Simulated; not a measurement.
Job for the program: R-CCSD(T)/aug-cc-pVTZ on CHN (SMILES C#N).

Input:
```yaml
crystal:
  periodic: [false, false, false]
  atoms:
    - {symbol: C, position_ang: [-0.65061802, 0.13229705, 0.32227154]}
    - {symbol: N, position_ang: [0.47092817, 0.11114744, 0.08739268]}
    - {symbol: H, position_ang: [-1.69294343, 0.15183990, 0.54699430]}
basis:
  gaussian:
    orbitals: aug-cc-pVTZ
magnetization: {spin_polarized: false}
correlation: {method: ccsd_t, electrons: outside_noble_gas}
scf: {lower_state_search: off}
```

Program output:

```
WARN dft: RAYON_NUM_THREADS=1 ignored (pool sized by the plan → 1); use --threads N
Functional definition: HF
these checks for a lower state are left out or cut short: stability, starts, cluster_reference, orbital_swaps, neighbouring_geometries, increment
integrals: 0.16 GiB planned
674 factors; integrals over basis functions are off by at most 1.0e-3 eV
mean field: 0.16 GiB planned
mean field evaluation 1: about -2526.2467 eV, gradient 2.9e1 eV
mean field evaluation 2: about -2526.2509 eV, gradient 2.9e1 eV
mean field evaluation 4: about -2528.1774 eV, gradient 2.9e0 eV
mean field evaluation 8: about -2528.2101 eV, gradient 1.4e-4 eV
mean field -2528.21010976 eV, -92.9100078514 hartree, gradient 2.4e-6 eV, S^2 0.000000; 0 other end points of the search recorded, 0 dependent functions left out
2 core orbitals not correlated
reference -2528.21010976 eV, -92.9100078514 hartree; 5, 5 occupied and 108, 108 virtual orbitals, 674 factors
second order -9.49258047 eV of doubles, -0.00000000 eV of singles
coupled cluster: 0.35 GiB planned
cycle   1  -9.20410918 eV  change    2.9e-1 eV  update   8.0e-2
cycle   2  -9.52203111 eV  change   -3.2e-1 eV  update   2.5e-2
cycle   3  -9.58949984 eV  change   -6.7e-2 eV  update   1.1e-2
cycle   4  -9.58893568 eV  change    5.6e-4 eV  update   2.8e-3
cycle   5  -9.59175908 eV  change   -2.8e-3 eV  update   1.1e-3
cycle   6  -9.59225951 eV  change   -5.0e-4 eV  update   2.5e-4
cycle   7  -9.59227811 eV  change   -1.9e-5 eV  update   6.9e-5
cycle   8  -9.59231982 eV  change   -4.2e-5 eV  update   1.8e-5
cycle   9  -9.59232856 eV  change   -8.7e-6 eV  update   5.7e-6
perturbative correction -0.49580364 eV, -0.0182204475 hartree
Total energy: -2538.29824196 eV, -93.2807398716 hartree
Checks for a lower state left out: stability, starts, cluster_reference, orbital_swaps, neighbouring_geometries, increment
```

The run converged.

Cost: roughly 3 core-seconds.
